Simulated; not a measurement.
The volume per atom in a series of structures.

Cell A: B (R-3m), 12 atoms in the cell, k-point mesh 8×8×8 on the run's own vectors.
```
CELL_PARAMETERS angstrom
     -2.44932     4.24234     0.00000
     -4.89863     0.00000     0.00000
     -2.44932     1.41411     4.18209
ATOMIC_POSITIONS crystal
  B  0.65407 0.01028 0.32537
  B  0.34593 0.98972 0.67463
  B  0.01028 0.01028 0.32537
  B  0.98972 0.98972 0.67463
  B  0.01028 0.65407 0.32537
  B  0.98972 0.34593 0.67463
  B  0.63062 0.22103 0.92732
  B  0.36938 0.77897 0.07268
  B  0.22103 0.22103 0.92732
  B  0.77897 0.77897 0.07268
  B  0.22103 0.63062 0.92732
  B  0.77897 0.36938 0.07268
```

Cell B: B (diamond, Fd-3m), 2 atoms in the cell; this is a structure built by hand that this text hasn't matched to a measured one, k-point mesh 14×14×14 on the run's own vectors.
```xyz
2
Lattice="0.0000 2.0257 2.0257 2.0257 0.0000 2.0257 2.0257 2.0257 0.0000" Properties=species:S:1:pos:R:3 pbc="T T T"
B      2.0257     2.0257     2.0257
B      3.0386     3.0386     3.0386
```

Plane-wave PAW calculations with the program, its default PAW set. Each column's cells are at rest at that level. The structures are the rest points that the relaxations reached, not proven lowest. The meshes named are those of the closing points.

Values (Å³):

```csv
cell,PBE,r2SCAN (own geometry)
A,7.24,7.22
B,8.31,8.32
```

With PBE the value of B exceeds that of A by 1.07 Å³. With r2SCAN (own geometry) the value of B exceeds that of A by 1.1 Å³.
